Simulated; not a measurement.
The input, for the program:

```yaml
crystal:
  periodic: [false, false, false]
  atoms:
    - {symbol: Zr, position_ang: [0.000000, 0.000000, 0.387237]}
    - {symbol: N, position_ang: [0.000000, 0.000000, -2.127769]}
    - {symbol: H, position_ang: [0.000000, -0.821054, -2.739374]}
    - {symbol: H, position_ang: [0.000000, 0.821054, -2.739374]}
basis:
  gaussian: {orbitals: def2-SVP}
magnetization: {spin_polarized: false, initial_magnetization: 7}
correlation: {method: ccsdt_q, electrons: outside_noble_gas}
```

```sh
$ dft run in.yaml --threads 1 --pin off --events-out ev --progress --plain --max-ram 2393MiB
```

Output:

```
1025 factors; integrals over basis functions are off by at most 1.6e-7 eV
mean field evaluation 1: about -2760.4905 eV, gradient 2.8e1 eV
mean field evaluation 2: about -2760.4933 eV, gradient 2.8e1 eV
mean field evaluation 4: about -2762.3592 eV, gradient 2.0e1 eV
mean field evaluation 8: about -2766.0469 eV, gradient 4.0e0 eV
mean field evaluation 16: about -2766.2973 eV, gradient 5.3e-6 eV
mean field evaluation 32: about -2764.9629 eV, gradient 4.2e0 eV
mean field evaluation 64: about -2765.8204 eV, gradient 9.4e-3 eV
mean field evaluation 96: about -2765.8634 eV, gradient 3.4e-1 eV
mean field evaluation 128: about -2766.2972 eV, gradient 1.5e-3 eV
mean field evaluation 160: about -2765.9839 eV, gradient 6.0e-6 eV
...
mean field -2766.29734577 eV, -101.6595523934 hartree, gradient 2.2e-6 eV, S^2 15.750000; 43 other end points of the search recorded, 0 dependent functions left out
...
determinant -2766.29734577 eV, -101.6595523934 hartree, with singles and doubles -2771.00042917 eV, -101.8323875203 hartree
determinant -2766.29451641 eV, -101.6594484163 hartree, with singles and doubles -2770.99558599 eV, -101.8322095367 hartree
determinant -2765.98390857 eV, -101.6480337886 hartree, with singles and doubles -2770.69593183 eV, -101.8211974494 hartree
determinant -2765.85841704 eV, -101.6434220601 hartree, with singles and doubles -2770.37285573 eV, -101.8093246218 hartree
determinant -2765.85711426 eV, -101.6433741839 hartree, with singles and doubles -2770.37471836 eV, -101.8093930723 hartree
determinant -2765.82042198 eV, -101.6420257672 hartree, with singles and doubles -2770.52746643 eV, -101.8150064602 hartree
determinant -2765.80034418 eV, -101.6412879218 hartree, with singles and doubles -2770.30650468 eV, -101.8068862660 hartree
determinant -2765.78922324 eV, -101.6408792349 hartree, with singles and doubles -2770.29446442 eV, -101.8064437945 hartree
determinant -2765.72895196 eV, -101.6386643062 hartree, with singles and doubles -2770.50132203 eV, -101.8140456714 hartree
determinant -2765.60116961 eV, -101.6339683913 hartree, with singles and doubles -2770.36586539 eV, -101.8090677318 hartree
determinant -2765.51835106 eV, -101.6309248658 hartree, with singles and doubles -2770.22619474 eV, -101.8039349298 hartree
determinant -2765.48486021 eV, -101.6296940999 hartree, with singles and doubles -2770.22917624 eV, -101.8040444979 hartree
determinant -2765.44549787 eV, -101.6282475603 hartree, with singles and doubles -2769.98752870 eV, -101.7951641146 hartree
determinant -2765.40010744 eV, -101.6265794929 hartree, with singles and doubles -2770.20190048 eV, -101.8030421325 hartree
determinant -2765.33667655 eV, -101.6242484506 hartree, with singles and doubles -2770.24311139 eV, -101.8045566053 hartree
determinant -2765.15627121 eV, -101.6176186769 hartree, with singles and doubles -2769.65523224 eV, -101.7829524452 hartree
determinant -2765.08149525 eV, -101.6148707108 hartree, with singles and doubles -2770.12336523 eV, -101.8001560150 hartree
determinant -2765.01893987 eV, -101.6125718429 hartree, with singles and doubles -2769.77904210 eV, -101.7875023735 hartree
determinant -2765.00636488 eV, -101.6121097208 hartree, with singles and doubles -2769.54980268 eV, -101.7790779802 hartree
determinant -2764.98460651 eV, -101.6113101152 hartree, with singles and doubles -2769.55690750 eV, -101.7793390776 hartree
determinant -2764.89256183 eV, -101.6079275357 hartree, with singles and doubles -2769.52340672 eV, -101.7781079467 hartree
determinant -2764.85387000 eV, -101.6065056371 hartree, with singles and doubles -2769.39706368 eV, -101.7734649255 hartree
determinant -2764.84247419 eV, -101.6060868488 hartree, with singles and doubles -2769.52180015 eV, -101.7780489062 hartree
determinant -2763.99611221 eV, -101.5749836197 hartree, with singles and doubles -2768.76424556 eV, -101.7502092884 hartree
determinant -2766.29734577 eV, -101.6595523934 hartree, with singles and doubles -2771.00110962 eV, -101.8324125265 hartree
determinant -2766.29451641 eV, -101.6594484163 hartree, with singles and doubles -2770.99612232 eV, -101.8322292467 hartree
determinant -2765.98390857 eV, -101.6480337886 hartree, with singles and doubles -2770.70073565 eV, -101.8213739867 hartree
determinant -2765.82042198 eV, -101.6420257672 hartree, with singles and doubles -2770.53509254 eV, -101.8152867146 hartree
determinant -2765.72895196 eV, -101.6386643062 hartree, with singles and doubles -2770.52093621 eV, -101.8147664792 hartree
5 core orbitals not correlated: weight in the atoms' cores, before any rotation towards them, 0.965 or more for the frozen orbitals, at most 0.032 for the correlated occupied ones
reference -2766.29734577 eV, -101.6595523934 hartree; 9, 2 occupied and 41, 48 virtual orbitals, 1025 factors
second order -3.87653348 eV of doubles, -0.09158799 eV of singles
...
cycle  19  -4.82115259 eV  change   -1.1e-5 eV  update   2.6e-5
cycle  20  -4.82114741 eV  change    5.2e-6 eV  update   1.9e-5
cycle  21  -4.82113754 eV  change    9.9e-6 eV  update   1.5e-5
cycle  22  -4.82113315 eV  change    4.4e-6 eV  update   1.1e-5
cycle  23  -4.82113338 eV  change   -2.3e-7 eV  update   8.0e-6
cycle  24  -4.82113229 eV  change    1.1e-6 eV  update   5.9e-6
cycle  25  -4.82113014 eV  change    2.2e-6 eV  update   3.9e-6
cycle  26  -4.82112892 eV  change    1.2e-6 eV  update   2.5e-6
cycle  27  -4.82112884 eV  change    7.6e-8 eV  update   1.5e-6
cycle  28  -4.82112937 eV  change   -5.3e-7 eV  update   8.1e-7
perturbative correction -0.00494339 eV, -0.0001816661 hartree
Total energy: -2771.12341853 eV, -101.8369072960 hartree
```

Ran on 1 thread of Arm Neoverse V2, shared host: 1.9 min wall, 0.79 GiB peak host memory.
